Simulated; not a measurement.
Input:

```yaml
crystal:
  periodic: [false, false, false]
  atoms:
    - { symbol: B, position_ang: [0.179936, -0.724247, -0.059829] }
    - { symbol: Cl, position_ang: [-0.01647, -0.237737, 1.626252] }
    - { symbol: C, position_ang: [1.504679, -0.475975, -0.83769] }
    - { symbol: H, position_ang: [1.816833, -1.394587, -1.367063] }
    - { symbol: H, position_ang: [1.293846, 0.258274, -1.640705] }
    - { symbol: H, position_ang: [2.339049, -0.097455, -0.229603] }
    - { symbol: H, position_ang: [-0.782408, -1.239128, -0.570083] }
    - { symbol: H, position_ang: [-0.408293, 3.664798, 1.330618] }
    - { symbol: H, position_ang: [-0.326274, 2.916156, 1.443604] }
basis:
  gaussian: { orbitals: def2-SVP }
hamiltonian:
  xc: b3lyp
neb:
  order_check: false
  images: 5
  f_tol: 0.2
  max_iterations: 60
  final_atoms:
    - { symbol: B, position_ang: [0.05358655, 0.45275952, -0.47673132] }
    - { symbol: Cl, position_ang: [0.06815169, 0.31879432, 2.47610487] }
    - { symbol: C, position_ang: [1.44338016, -0.16560965, -0.82771818] }
    - { symbol: H, position_ang: [1.53622238, -1.24354384, -0.6241429] }
    - { symbol: H, position_ang: [1.51295048, -0.05365084, -1.93253803] }
    - { symbol: H, position_ang: [2.3096034, 0.37185453, -0.41217247] }
    - { symbol: H, position_ang: [-0.95714679, -0.20779576, -0.53044171] }
    - { symbol: H, position_ang: [-0.06429643, 1.64845813, -0.31866663] }
    - { symbol: H, position_ang: [-0.30155344, 1.54883258, 2.34180737] }
  initial_path:
    images:
      - { positions_ang: [[0.179936, -0.724247, -0.059829], [-0.01647, -0.237737, 1.626252], [1.504679, -0.475975, -0.83769], [1.816833, -1.394587, -1.367063], [1.293846, 0.258274, -1.640705], [2.339049, -0.097455, -0.229603], [-0.782408, -1.239128, -0.570083], [-0.408293, 3.664798, 1.330618], [-0.326274, 2.916156, 1.443604]] }
      - { positions_ang: [[0.12262078, -0.4857332, -0.02581068], [-0.01334965, -0.05146673, 1.82664473], [1.4692934, -0.34725285, -0.80679462], [1.79699045, -1.30978612, -1.16342162], [1.28092576, 0.25974539, -1.68969752], [2.27580104, 0.11890564, -0.23243631], [-0.86095446, -0.86807125, -0.56302874], [-0.26101028, 2.92962709, 0.98574269], [-0.20941903, 2.42413103, 1.36430307]] }
      - { positions_ang: [[0.06530555, -0.24721941, 0.00820763], [-0.0102293, 0.13480354, 2.02703745], [1.43390781, -0.2185307, -0.77589923], [1.77714789, -1.22498524, -0.95978025], [1.26800552, 0.26121677, -1.73869005], [2.21255309, 0.33526628, -0.23526961], [-0.93950093, -0.49701449, -0.55597448], [-0.11372756, 2.19445618, 0.64086738], [-0.09256407, 1.93210607, 1.28500214]] }
      - { positions_ang: [[0.00799033, -0.00870561, 0.04222595], [-0.00710895, 0.32107382, 2.22743018], [1.39852221, -0.08980856, -0.74500385], [1.75730534, -1.14018436, -0.75613887], [1.25508527, 0.26268816, -1.78768257], [2.14930513, 0.55162692, -0.23810292], [-1.01804739, -0.12595774, -0.54892021], [0.03355516, 1.45928527, 0.29599207], [0.0242909, 1.4400811, 1.20570121]] }
      - { positions_ang: [[0.02318907, 0.1451161, -0.13075981], [0.01797793, 0.32031398, 2.31032175], [1.41347486, -0.11507559, -0.77257529], [1.68361102, -1.17463752, -0.71214021], [1.34104034, 0.15724183, -1.83596772], [2.20273788, 0.49170279, -0.2961261], [-0.99774719, -0.15323708, -0.54276071], [0.00093796, 1.52234289, 0.09110584], [-0.08432388, 1.47633159, 1.58440326]] }
      - { positions_ang: [[0.03838781, 0.29893781, -0.30374556], [0.04306481, 0.31955415, 2.39321331], [1.42842751, -0.14034262, -0.80014674], [1.6099167, -1.20909068, -0.66814156], [1.42699541, 0.05179549, -1.88425288], [2.25617064, 0.43177866, -0.35414928], [-0.97744699, -0.18051642, -0.53660121], [-0.03167924, 1.58540051, -0.11378039], [-0.19293866, 1.51258209, 1.96310532]] }
      - { positions_ang: [[0.05358655, 0.45275952, -0.47673132], [0.06815169, 0.31879432, 2.47610487], [1.44338016, -0.16560965, -0.82771818], [1.53622238, -1.24354384, -0.6241429], [1.51295048, -0.05365084, -1.93253803], [2.3096034, 0.37185453, -0.41217247], [-0.95714679, -0.20779576, -0.53044171], [-0.06429643, 1.64845813, -0.31866663], [-0.30155344, 1.54883258, 2.34180737]] }
```

Launched with:

```bash
$ dft run input.yaml --threads 1 --pin off --max-ram 2048MiB --backend cpu --events-out ev --progress --plain --runs-dir out
```

Hardware: 1 thread of Arm Neoverse V2, on a shared host.

Problem. Roughly how long does this run take, and how much memory?

Solution. 110 s, with a peak of 0.16 GiB, for 9 band iterations.
